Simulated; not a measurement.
The input, for the program:

```yaml
crystal:
  periodic: [false, false, false]
  atoms:
    - {symbol: Be, position_ang: [0.000000, 0.000000, 0.035133]}
    - {symbol: Na, position_ang: [0.000000, 0.000000, -2.642267]}
    - {symbol: H, position_ang: [0.000000, 0.000000, 2.607133]}
basis:
  gaussian: {orbitals: def2-SVP}
correlation: {method: fic_mrcisd_q, electrons: valence, active_space: {window: {electrons: 4, orbitals: 6}}}
accuracy: high
scf: {lower_state_search: off}
```

```sh
$ dft run in.yaml --threads 1 --pin off --events-out ev --progress --plain --max-ram 2393MiB
```

Output:

```
these checks for a lower state are left out or cut short: stability, starts, cluster_reference, orbital_swaps, neighbouring_geometries, increment
528 factors; integrals over basis functions are off by at most 4.9e-9 eV
mean field evaluation 1: about -4810.7667 eV, gradient 1.1e1 eV
mean field evaluation 2: about -4810.7749 eV, gradient 1.1e1 eV
mean field evaluation 4: about -4812.2813 eV, gradient 1.2e0 eV
mean field evaluation 8: about -4812.3091 eV, gradient 6.4e-4 eV
mean field -4812.30913887 eV, -176.8490989533 hartree, gradient 3.2e-8 eV, S^2 0.000000; 0 other end points of the search recorded, 0 dependent functions left out
reference -4812.30913887 eV, -176.8490989533 hartree; 8, 8 occupied and 21, 21 virtual orbitals, 528 factors
state -4813.96792491 eV, -176.9100582156 hartree
contracted CI cycle   1: correlation 0.00000000 eV, 0.0000000000 hartree, residual 4.30e0 eV
contracted CI cycle   2: correlation -0.35547510 eV, -0.0130634688 hartree, residual 9.78e-1 eV
contracted CI cycle   3: correlation -0.37565270 eV, -0.0138049823 hartree, residual 2.94e-1 eV
contracted CI cycle   4: correlation -0.37738059 eV, -0.0138684811 hartree, residual 8.17e-2 eV
contracted CI cycle   5: correlation -0.37751930 eV, -0.0138735784 hartree, residual 2.60e-2 eV
contracted CI cycle   6: correlation -0.37753408 eV, -0.0138741216 hartree, residual 7.95e-3 eV
contracted CI cycle   7: correlation -0.37753543 eV, -0.0138741711 hartree, residual 2.40e-3 eV
contracted CI cycle   8: correlation -0.37753556 eV, -0.0138741760 hartree, residual 8.60e-4 eV
contracted CI cycle   9: correlation -0.37753557 eV, -0.0138741764 hartree, residual 2.57e-4 eV
contracted CI cycle  10: correlation -0.37753557 eV, -0.0138741765 hartree, residual 9.31e-5 eV
contracted CI cycle  11: correlation -0.37753558 eV, -0.0138741765 hartree, residual 3.36e-5 eV
state -4813.96792491 eV, -176.9100582156 hartree; corrected -4814.35199424 eV, -176.9241725033 hartree
Total energy: -4814.35199424 eV, -176.9241725033 hartree
Checks for a lower state left out: stability, starts, cluster_reference, orbital_swaps, neighbouring_geometries, increment
```

Ran on 1 thread of Intel Xeon, shared host: 1.3 s wall, 0.12 GiB peak host memory.
